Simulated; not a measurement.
# SiNH₃ (singlet): trial inputs and their diagnosis at scale of all distances = 1.477

3 inputs are run for SiNH₃ (singlet) as typed; the log has to tell whether the result can be used and what must change.

Method: the settings change from run to run; program: unnamed code, Gaussian basis.

10 further runs of the same task are left out: 1 for a known fault of the program, 7 that didn't finish, 2 set aside as unsound or not needed.

## 1. The system

The geometry derives from a PBE0/def2-TZVP stationary point (not a proven minimum). All distances are scaled together.

5 atoms, charge 0, spin multiplicity 1.

Atoms are counted from 1 here; the program's logs count them from 0.

No contacts short enough for the rule that draws bonds.

## 2. Attempt 1

in.yaml

```yaml
crystal:
  periodic: [false, false, false]
  atoms:
    - {symbol: Si, position_ang: [0.000000, -0.043956, 0.745129]}
    - {symbol: N, position_ang: [0.000000, 0.168681, -1.597765]}
    - {symbol: H, position_ang: [0.000000, -1.863983, 1.983177]}
    - {symbol: H, position_ang: [0.000000, 1.779113, 1.942300]}
    - {symbol: H, position_ang: [0.000000, -1.034389, -2.484819]}
basis:
  gaussian: {orbitals: STO-3G}
correlation: {method: sc_nevpt2, electrons: all, active_space: {window: {electrons: 2, orbitals: 2}}}
magnetization: {spin_polarized: true, initial_magnetization: 0}
```

Command:

```sh
$ dft run in.yaml --threads 1 --pin off --events-out ev --progress --plain --max-ram 2393MiB
```

Log:

```text
Error: invalid value for `correlation.active_space`: it starts from restricted Hartree–Fock orbitals; set hamiltonian.xc: hf without magnetization.spin_polarized
```

Run time: 0.03 s. Hardware: 1 thread of Intel Xeon Platinum 8488C, shared host.

**Diagnosis.** The run was refused. An active space is asked on unrestricted orbitals. Cure: drop spin_polarized: true.

## 3. Attempt 2

in.yaml

```yaml
crystal:
  periodic: [false, false, false]
  atoms:
    - {symbol: Si, position_ang: [0.000000, -0.043956, 0.745129]}
    - {symbol: N, position_ang: [0.000000, 0.168681, -1.597765]}
    - {symbol: H, position_ang: [0.000000, -1.863983, 1.983177]}
    - {symbol: H, position_ang: [0.000000, 1.779113, 1.942300]}
    - {symbol: H, position_ang: [0.000000, -1.034389, -2.484819]}
basis:
  gaussian: {orbitals: cc-pVDZ, fitting: {mean_field: def2-universal-jkfit}}
correlation: {active_space: {window: {electrons: 2, orbitals: 2}, states: [{multiplicity: 1, weights: []}]}}
```

The command is unchanged.

Log:

```text
Error: set 0 has no weights, but each of its states needs one positive weight
```

Run time: 0.03 s. Hardware: 1 thread of Intel Xeon Platinum 8488C, shared host.

Diagnosis: The run was refused. The list of states asked for (weights, spin or count) can't be met. Cure: mend what the message names.

## 4. Attempt 3

in.yaml

```yaml
crystal:
  periodic: [false, false, false]
  atoms:
    - {symbol: Si, position_ang: [0.000000, -0.043956, 0.745129]}
    - {symbol: N, position_ang: [0.000000, 0.168681, -1.597765]}
    - {symbol: H, position_ang: [0.000000, -1.863983, 1.983177]}
    - {symbol: H, position_ang: [0.000000, 1.779113, 1.942300]}
    - {symbol: H, position_ang: [0.000000, -1.034389, -2.484819]}
basis:
  gaussian: {orbitals: def2-SVPD}
magnetization: {spin_polarized: false}
hamiltonian: {pseudopotentials: {relativity: none}}
correlation: {method: fic_mrcisd_q, electrons: outside_noble_gas}
accuracy: high
```

The command is unchanged.

Log:

```text
Error: this correlation method needs an active space: name one as the reference
```

Wall time 0.03 s (1 thread of Intel Xeon Platinum 8488C, shared host).

**Diagnosis.** The run was refused. This method needs an active space and has none. To mend it, add an active_space block.

## 5. Summary

```tsv
attempt	level	ended	cause	time
1	NEVPT2(2,2)/STO-3G	refused	an active space is asked on unrestricted orbitals	0.03 s
2	CASSCF(2,2)/cc-pVDZ	refused	the list of states asked for (weights, spin or count) can't be met	0.03 s
3	'fic_mrcisd_q'/def2-SVPD	refused	this method needs an active space and has none	0.03 s
```

3 refused.
